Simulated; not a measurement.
Input file for the program: R-B3LYP/def2-TZVPPD on C3H6 (SMILES C=CC) with ghost functions, monomers drawn apart or pushed together. Files ending in .json are basis or fitting sets from the Basis Set Exchange.

Input:
```yaml
crystal:
  periodic: [false, false, false]
  atoms:
    - {symbol: C, position_ang: [1.33058383, -0.08263468, 3.45906533]}
    - {symbol: C, position_ang: [0.18000134, 0.48995192, 3.78950965]}
    - {symbol: C, position_ang: [-1.09891377, -0.23723284, 4.05341960]}
    - {symbol: H, position_ang: [1.42066140, -1.15900775, 3.36269449]}
    - {symbol: H, position_ang: [2.22307462, 0.50015939, 3.27185021]}
    - {symbol: H, position_ang: [0.13909808, 1.57307109, 3.87239626]}
    - {symbol: H, position_ang: [-1.87657340, 0.07297486, 3.34928209]}
    - {symbol: H, position_ang: [-0.97049123, -1.31678924, 3.96429757]}
    - {symbol: H, position_ang: [-1.47618960, -0.01709253, 5.05603419]}
basis:
  gaussian:
    orbitals: def2-TZVPPD.json
    ghost_atoms:
      - {symbol: C, position_ang: [-0.01675239, -0.47216050, 0.69100058]}
      - {symbol: O, position_ang: [-1.11399948, -0.44151384, 0.94078857]}
hamiltonian:
  xc: {name: B3LYP}
scf: {lower_state_search: off}
```

The head of its log:

```
WARN dft: RAYON_NUM_THREADS=1 ignored (pool sized by the plan → 1); use --threads N
Functional definition: B3LYP
these checks for a lower state are left out or cut short: stability, starts, cluster_reference, orbital_swaps, neighbouring_geometries, increment
integrals: 0.19 GiB planned
1214 factors; their error is unknown
mean field: 1.86 GiB planned
mean field evaluation 1: about -3200.9709 eV, gradient 6.1e1 eV
mean field evaluation 2: about -3195.7333 eV, gradient 7.3e1 eV
```

Task: Give the final energy of this run.

Result: -117.9604 hartree.
